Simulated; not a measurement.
α-quartz (SiO2): Voigt–Reuss–Hill bulk modulus by level of theory

No measured bulk modulus is used here.

```tsv
level (code)	value (GPa)	cell (Å³/atom)
LDA	28.7	12.56
PBE	44.1	12.56
PBEsol	…	12.84
r²SCAN	37.9	12.62
HSE06	32.1	13.07
```

Some entries are withheld; supply them.


- PBEsol, value (GPa): 31.3

Values are at the level's own relaxed cell; except that LDA and PBE are at the measured cell. Those two are not at their own equilibrium volumes, which shifts their moduli, so the rows don't compare the functionals alone. Cutoffs differ between the levels. The program's density-functional and Hartree–Fock values are scalar-relativistic unless marked +SOC, with PAW data made under PBE.
